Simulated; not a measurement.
Compare A (`CC(C)(C)C(C)(C)C`) with its isomer B (`CC(C)C(C)C(C)C`).

Calculated with an electronic-structure code (gas phase, PBE0-D4/def2-TZVP geometries, no zero-point term in ΔE). CBS: MP2 limit from def2 TZ/QZ plus the TZ coupled-cluster correction, frozen cores. Functionals use def2-TZVPP. B3LYP here is the variant with VWN-RPA as its local correlation; programs differ in this. Each species was taken in one conformer, which may not be the lowest.

Which isomer does CCSD(T)/CBS put lower? Give the gap. (Best estimate.)

Computed: A, by 2.8 kcal/mol.

Give E(B) − E(A) in kcal/mol with CCSD/def2-TZVPP, B3LYP-D4, ωB97M-V, CCSD(T)/def2-SVP, PBE-D4, HF/def2-TZVPP, CCSD(T)/def2-TZVPP. (Estimate.)

The program gave: CCSD/def2-TZVPP 2.2, B3LYP-D4 0.9, ωB97M-V 2.5, CCSD(T)/def2-SVP 2.7, PBE-D4 1.1, HF/def2-TZVPP -2.0, CCSD(T)/def2-TZVPP 3.0. The order is the other way round with HF/def2-TZVPP.

Largest T1 diagnostic: 0.009.

In def2-TZVPP, CCSD(T) changes the Hartree–Fock value by +5.0 kcal/mol (the triples alone add +0.8 kcal/mol) and MP2 changes it by +6.3 kcal/mol. The D4 term adds +2.1 kcal/mol with B3LYP and +1.1 kcal/mol with PBE0; it sums over pairs of atoms, weighted by their polarisabilities, and B3LYP, whose exchange is more repulsive, gets the larger term.

Wall times of runs on species here (26 atoms): CCSD(T)/def2-SVP single point (2 runs), 2.2 to 2.4 s each; PBE-D4/def2-TZVPP single point (2 runs), 2.3 to 3.6 s each; B97M-V/def2-TZVPP single point (2 runs), 3.4 to 4.6 s each; CCSD(T)/def2-TZVPP single point (2 runs), 22 to 31 s each. They ran on one NVIDIA H100 GPU, with 6 threads (processor not recorded). Some GPUs were shared, and the program was a development build.
